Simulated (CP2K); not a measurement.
**C2HF2O− (SMILES [O-]C=C(F)F) at GFN2-xTB**

Aim: the energy difference between two shapes of C2HF2O− at GFN2-xTB, from 2 runs. 

Program for the calculation: CP2K 2026.2.

4 further runs of the same task are left out: 4 set aside as unsound or not needed.

### 1 Starting point

C2HF2O− has 6 atoms, charge -1, and is taken as a singlet. SMILES: `[O-]C=C(F)F`. The shape is that of a GFN2-xTB optimisation.

Bond lengths: O1–C2 1.257 Å, C2–C3 1.347 Å, C3–F4 1.379 Å, C3–F5 1.390 Å, C2–H6 1.123 Å. Angles: O1–C2–C3 130.3°, C2–C3–F4 129.5°, C2–C3–F5 123.0°, F4–C3–F5 107.5°, O1–C2–H6 119.6°, C3–C2–H6 110.1°.

### 2 Energy and forces at GFN2-xTB

File qs.inp:

```
&GLOBAL
 PROJECT qs
 RUN_TYPE ENERGY_FORCE
 PRINT_LEVEL MEDIUM
&END GLOBAL

&FORCE_EVAL
 METHOD QS
 &DFT
  CHARGE -1
  MULTIPLICITY 1
  &QS
   METHOD XTB
   EPS_DEFAULT 1.0E-10
   &XTB
    GFN_TYPE TBLITE
    &TBLITE
     METHOD GFN2
    &END TBLITE
    CHECK_ATOMIC_CHARGES F
   &END XTB
  &END QS
  # cluster boundary conditions
  &POISSON
   PERIODIC NONE
   POISSON_SOLVER ANALYTIC
  &END POISSON
  &SCF
   SCF_GUESS ATOMIC
   EPS_SCF 1.0E-06
   MAX_SCF 150
   ADDED_MOS 2
   &DIAGONALIZATION
    ALGORITHM STANDARD
   &END DIAGONALIZATION
   &MIXING
    METHOD DIRECT_P_MIXING
    ALPHA 0.4
   &END MIXING
   &SMEAR ON
    METHOD FERMI_DIRAC
    ELECTRONIC_TEMPERATURE [K] 300
   &END SMEAR
  &END SCF
  # extra output
  &PRINT
   &MOMENTS
    PERIODIC F
    REFERENCE COM
    MAX_MOMENT 1
   &END MOMENTS
   &MO ON
    ENERGIES T
    OCCUPATION_NUMBERS T
    NDIGITS 6
    &EACH
     QS_SCF 0
    &END EACH
    ADD_LAST NUMERIC
   &END MO
   &HIRSHFELD OFF
   &END HIRSHFELD
  &END PRINT
 &END DFT
 # structure
 &SUBSYS
  # box in angstrom
  &CELL
   ABC [angstrom] 13.7 14.5 14.8
   PERIODIC NONE
  &END CELL
  &COORD
   SCALED T
   O    0.43837409   0.45579345   0.59340236
   C    0.47492664   0.51124448   0.53755642
   C    0.52675657   0.49522931   0.46184966
   F    0.55286168   0.41252103   0.42274020
   F    0.56162591   0.56541759   0.40659764
   H    0.46673321   0.58747897   0.54867534
  &END COORD
 &END SUBSYS
 # extra output
 &PRINT
  &FORCES ON
  &END FORCES
 &END PRINT
&END FORCE_EVAL
```

Run with:

```bash
$ OMP_NUM_THREADS=1 cp2k.psmp qs.inp > qs.out
```

The log of the run:

```text
CP2K| version string:                                       CP2K version 2026.2
[...]
 GLOBAL| Method name                                                        CP2K
[...]
 GLOBAL| Run type                                                   ENERGY_FORCE
[...]
                             - Atoms:                                          6
[...]
                             - Spherical basis functions:                     21
[...]
 Number of electrons:                                                         30
[...]
  *** SCF run converged in    14 steps ***
[...]
  Fermi energy:                                                 0.00020988702525
[...]
 TB_DIPOLE| Moment [Debye]          1.34062437       0.96085513      -2.15442023
 TB_DIPOLE| Derivative [a.u.]       0.00000000       0.00000000       0.00000000
[...]
 ENERGY| Total FORCE_EVAL ( QS ) energy [hartree]            -18.505584130594837
 FORCES| Atomic forces [hartree/bohr]
 FORCES|   Atom     x               y               z               |f|
 FORCES|      1  2.73267077E-05 -3.21212814E-05 -5.23427650E-05   6.72182321E-05
 FORCES|      2  9.85500937E-05 -8.83548953E-05 -1.19663790E-04   1.78432427E-04
 FORCES|      3 -2.30817432E-04 -8.63726236E-05  3.55664839E-04   4.32705899E-04
 FORCES|      4 -4.99004332E-06  6.97963592E-05  7.57700048E-06   7.03835437E-05
 FORCES|      5  1.02100622E-04  8.74873590E-05 -1.65557323E-04   2.13278696E-04
 FORCES|      6  7.83005199E-06  4.95650821E-05 -2.56779619E-05   5.63681187E-05
 FORCES| Sum     4.50773994E-17  6.24703739E-17 -2.95241804E-17
 FORCES| Total atomic force                                       8.24996775E-17
[...]
```

It took 0.22 s on 1 thread of Arm Neoverse V2, shared host.

### 3 The distorted shape at the same level

File run.inp:

```
&FORCE_EVAL
    METHOD QUICKSTEP
    &DFT
        CHARGE -1
        &QS
            METHOD XTB
            EPS_DEFAULT 1.0E-10
            &XTB
                GFN_TYPE TBLITE
                &TBLITE
                    METHOD GFN2
                &END TBLITE
                CHECK_ATOMIC_CHARGES F
            &END XTB
        &END QS
        &POISSON
            PERIODIC NONE
            POISSON_SOLVER ANALYTIC
        &END POISSON
        &SCF
            SCF_GUESS ATOMIC
            EPS_SCF 1.0E-06
            MAX_SCF 150
            ADDED_MOS 2
            &DIAGONALIZATION
                ALGORITHM STANDARD
            &END DIAGONALIZATION
            &MIXING
                METHOD DIRECT_P_MIXING
                ALPHA 0.4
            &END MIXING
            &SMEAR ON
                METHOD FERMI_DIRAC
                ELECTRONIC_TEMPERATURE [K] 300
            &END SMEAR
        &END SCF
        &PRINT
            &MOMENTS
                PERIODIC F
                REFERENCE COM
                MAX_MOMENT 1
            &END MOMENTS
            &MO ON
                ENERGIES T
                OCCUPATION_NUMBERS T
                NDIGITS 6
                &EACH
                    QS_SCF 0
                &END EACH
                ADD_LAST NUMERIC
            &END MO
            &HIRSHFELD OFF
            &END HIRSHFELD
        &END PRINT
    &END DFT
    &SUBSYS
        &CELL
            ABC 13.7 14.5 14.8
            PERIODIC NONE
        &END CELL
        &COORD
            SCALED T
            O    0.43815266   0.45813448   0.59339307
            C    0.47538712   0.51207745   0.53916699
            C    0.52512536   0.49817524   0.46158639
            F    0.55218026   0.41263069   0.42085861
            F    0.56184734   0.56552772   0.40660693
            H    0.46515690   0.58736931   0.54898206
        &END COORD
    &END SUBSYS
    &PRINT
        &FORCES ON
        &END FORCES
    &END PRINT
&END FORCE_EVAL

&GLOBAL
    PROJECT_NAME run
    RUN_TYPE ENERGY_FORCE
    PRINT_LEVEL MEDIUM
&END GLOBAL
```

Run with:

```bash
$ OMP_NUM_THREADS=1 cp2k.psmp run.inp > run.out
```

The log of the run:

```text
CP2K| version string:                                       CP2K version 2026.2
[...]
 GLOBAL| Method name                                                        CP2K
[...]
 GLOBAL| Run type                                                   ENERGY_FORCE
[...]
                             - Atoms:                                          6
[...]
                             - Spherical basis functions:                     21
[...]
 Number of electrons:                                                         30
[...]
  *** SCF run converged in    14 steps ***
[...]
  Fermi energy:                                                 0.00361685621433
[...]
 TB_DIPOLE| Moment [Debye]          1.19718554       1.16860240      -1.90393331
 TB_DIPOLE| Derivative [a.u.]       0.00000000       0.00000000       0.00000000
[...]
 ENERGY| Total FORCE_EVAL ( QS ) energy [hartree]            -18.503218935291983
 FORCES| Atomic forces [hartree/bohr]
 FORCES|   Atom     x               y               z               |f|
 FORCES|      1 -1.05475844E-02 -2.17245334E-02  2.01440889E-02   3.14482305E-02
 FORCES|      2  1.01939546E-02  1.37702620E-02 -2.50488833E-02   3.03477079E-02
 FORCES|      3  1.12207067E-03 -2.70084158E-02 -2.79458899E-03   2.71757851E-02
 FORCES|      4 -4.81853867E-03  1.55860445E-02  9.71678986E-03   1.89883939E-02
 FORCES|      5  2.70926243E-03  9.19164237E-03 -3.59497967E-03   1.02347580E-02
 FORCES|      6  1.34083538E-03  1.01850003E-02  1.57757318E-03   1.03933059E-02
 FORCES| Sum    -1.95156391E-18  1.19695920E-16 -1.52438825E-16
 FORCES| Total atomic force                                       1.93825998E-16
[...]
```

Run time: 0.22 s. Hardware: 1 thread of Arm Neoverse V2, shared host.

### 4 Outcome

At GFN2-xTB:

| quantity | value |
| --- | --- |
| first shape: total energy | -18.50558 Eh |
| first shape: HOMO energy | -3.85 eV |
| first shape: LUMO energy | 0.90 eV |
| first shape: HOMO–LUMO gap | 4.75 eV |
| first shape: largest force on an atom | 0.022 eV/Å |
| distorted shape: total energy | -18.50322 Eh |
| distorted shape: HOMO energy | -3.84 eV |
| distorted shape: LUMO energy | 0.99 eV |
| distorted shape: HOMO–LUMO gap | 4.84 eV |
| distorted shape: largest force on an atom | 1.617 eV/Å |
| energy change with the atoms displaced | 0.064 eV |

**Reading.** With the atoms displaced the energy rises by 0.06 eV (6.2 kJ/mol).
